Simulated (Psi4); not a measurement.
**AlNH2Cl (SMILES [NH2][Al][Cl]) at UHF/3-21G**

Aim: the vertical doublet–quartet gap of AlNH2Cl at UHF/3-21G, from 2 runs. 

The results are computed with Psi4 1.11.

2 further runs of the same task are left out: 2 set aside as unsound or not needed.

**1. The structure to begin with**

AlNH2Cl has 5 atoms, charge 0, and is taken as a doublet. As SMILES, `[NH2][Al][Cl]`. The shape is that of a PBE0-D4/def2-TZVP optimisation. This is one conformer, not always the lowest.

Bond lengths: N1–Al2 1.765 Å, Al2–Cl3 2.116 Å, N1–H4 1.007 Å, N1–H5 1.009 Å. Angles: N1–Al2–Cl3 116.7°, Al2–N1–H4 124.9°, Al2–N1–H5 124.1°, H4–N1–H5 111.0°.

**2. The energy at UHF/3-21G**

Contents of alclh2n.xyz:

```xyz
5
AlClH2N
N     -0.549400     0.461700    -0.232000
Al     0.402600    -0.291600     1.049100
Cl     1.907000    -1.649700     0.440800
H     -1.293600     1.123300    -0.083500
H     -0.416600     0.282700    -1.215900
```

Contents of job.py:

```python
import psi4

psi4.set_memory('2200 MB')
psi4.set_num_threads(1)
psi4.core.set_output_file('run.log', False)

with open('alclh2n.xyz') as f:
    atoms = ''.join(f.readlines()[2:])
molecule = psi4.geometry('0 2\n' + atoms + 'symmetry c1')

psi4.set_options(dict(reference='uhf', puream=True, e_convergence=1e-09, d_convergence=1e-08, scf_type='pk', maxiter=100))

energy_value = psi4.energy("scf/3-21G", molecule=molecule)
print(f'total energy {energy_value:.8f} hartree = {energy_value * 27.211386:.5f} eV')
```

The run is started by

```console
$ python job.py
```

run.log, cut to the lines that bear on the results:

```text
[...]
  Running in c1 symmetry.
[...]
  Nuclear repulsion =  119.524169334353630
[...]
  Multiplicity = 2
[...]
  Nalpha       = 20
  Nbeta        = 19
[...]
    Number of basis functions: 39
[...]
   @UHF iter   1:  -753.19358304904438   -6.49263e-01   1.09141e-02 DIIS/ADIIS
[...]
   @UHF iter  13:  -753.28342766866899   -1.59162e-12   5.52198e-09 DIIS
[...]
   @S^2 Observed:                7.541506914E-01
[...]
    Orbital Energies [Eh]
    ---------------------
    Alpha Occupied:
       1A   -104.072381     2A    -58.107368     3A    -15.459119
       4A    -10.467126     5A     -7.931495     6A     -7.926848
       7A     -7.926614     8A     -4.915658     9A     -3.220291
      10A     -3.215525    11A     -3.215498    12A     -1.116224
      13A     -1.071018    14A     -0.648881    15A     -0.615254
      16A     -0.514777    17A     -0.458037    18A     -0.455710
      19A     -0.400059    20A     -0.324475
    Alpha Virtual:
      21A      0.065521    22A      0.128513    23A      0.161173
      24A      0.272128    25A      0.319866    26A      0.338521
[...]
  @UHF Final Energy:  -753.28342766866899
   => Energetics <=
    Nuclear Repulsion Energy =            119.5241693343536298
    One-Electron Energy =               -1281.9311733208735404
    Two-Electron Energy =                 409.1235763178509046
    Total Energy =                       -753.2834276686689918
  UHF NO Occupations:
  HONO-2 :   18  A 1.9994477
  HONO-1 :   19  A 1.9985758
[...]
 Multipole Moments:
 ------------------------------------------------------------------------------------
     Multipole            Electronic (a.u.)      Nuclear  (a.u.)        Total (a.u.)
 ------------------------------------------------------------------------------------
 L = 1.  Multiply by 2.5417464519 to convert [e a0] to [Debye]
 Dipole X            :          2.5940355           -3.7462745           -1.1522390
 Dipole Y            :         -2.0990248            3.1189524            1.0199275
 Dipole Z            :          2.7597286           -2.6086102            0.1511184
 Magnitude           :                                                    1.5462030
[...]
```

The script printed:

```text
total energy -753.28342767 hartree = -20497.88612 eV
```

It took 1.9 s on 1 thread of Intel Xeon 6975P-C (Granite Rapids), shared host; peak memory 0.18 GiB.

**3. The quartet, same level**

Contents of calc.dat:

```
memory 2200 MB

molecule geom {
  0 4
  N     -0.549400     0.461700    -0.232000
  Al     0.402600    -0.291600     1.049100
  Cl     1.907000    -1.649700     0.440800
  H     -1.293600     1.123300    -0.083500
  H     -0.416600     0.282700    -1.215900
  symmetry c1
}

set basis 3-21G
set reference uhf
set puream true
set e_convergence 1e-09
set d_convergence 1e-08
set scf_type pk
set maxiter 100

e_tot, wfn = energy("scf", return_wfn=True)
```

The run is started by

```console
$ psi4 calc.dat calc.out -n 1
```

calc.out, cut to the lines that bear on the results:

```text
[...]
  Running in c1 symmetry.
[...]
  Nuclear repulsion =  119.524169334353630
[...]
  Multiplicity = 4
[...]
  Nalpha       = 21
  Nbeta        = 18
[...]
    Number of basis functions: 39
[...]
   @UHF iter   1:  -753.08864736012151   -5.44327e-01   6.01026e-03 ADIIS/DIIS
[...]
   @UHF iter  13:  -753.14078676832025   -6.82121e-13   4.38219e-09 DIIS
[...]
   @S^2 Observed:                3.758990418E+00
[...]
    Orbital Energies [Eh]
    ---------------------
    Alpha Occupied:
       1A   -104.042244     2A    -58.067182     3A    -15.664827
       4A    -10.436794     5A     -7.900435     6A     -7.897581
       7A     -7.896490     8A     -4.882489     9A     -3.187824
      10A     -3.185069    11A     -3.183158    12A     -1.340020
      13A     -1.042841    14A     -0.823160    15A     -0.767249
      16A     -0.692323    17A     -0.505248    18A     -0.437525
      19A     -0.428105    20A     -0.326054    21A     -0.187844
    Alpha Virtual:
      22A      0.104952    23A      0.129200    24A      0.221634
      25A      0.238185    26A      0.305466    27A      0.325071
[...]
  @UHF Final Energy:  -753.14078676832025
   => Energetics <=
    Nuclear Repulsion Energy =            119.5241693343536298
    One-Electron Energy =               -1281.1708123094313123
    Two-Electron Energy =                 408.5058562067573575
    Total Energy =                       -753.1407867683202539
  UHF NO Occupations:
  HONO-2 :   19  A 1.0000000
  HONO-1 :   20  A 1.0000000
[...]
 Multipole Moments:
 ------------------------------------------------------------------------------------
     Multipole            Electronic (a.u.)      Nuclear  (a.u.)        Total (a.u.)
 ------------------------------------------------------------------------------------
 L = 1.  Multiply by 2.5417464519 to convert [e a0] to [Debye]
 Dipole X            :          1.4386890           -3.7462745           -2.3075855
 Dipole Y            :         -1.1927659            3.1189524            1.9261865
 Dipole Z            :          1.0810756           -2.6086102           -1.5275346
 Magnitude           :                                                    3.3717217
[...]
```

Wall time 1.4 s (1 thread of Intel Xeon 6975P-C (Granite Rapids), shared host); peak memory 0.18 GiB.

**4. Outcome**

At UHF/3-21G:

| quantity | value |
| --- | --- |
| doublet: total energy | -753.28343 Eh |
| doublet: dipole moment | 3.93 D |
| doublet: HOMO energy (highest over α and β) | -8.83 eV |
| doublet: LUMO energy (lowest over α and β) | 0.55 eV |
| doublet: ⟨S²⟩ | 0.754 |
| quartet: total energy | -753.14079 Eh |
| quartet: dipole moment | 8.57 D |
| quartet: HOMO energy (highest over α and β) | -5.11 eV |
| quartet: LUMO energy (lowest over α and β) | -0.64 eV |
| quartet: ⟨S²⟩ | 3.759 |
| vertical energy of the quartet above the doublet | 3.881 eV |

**Reading.** At this shape the quartet lies 3.88 eV (90 kcal/mol) above the doublet.
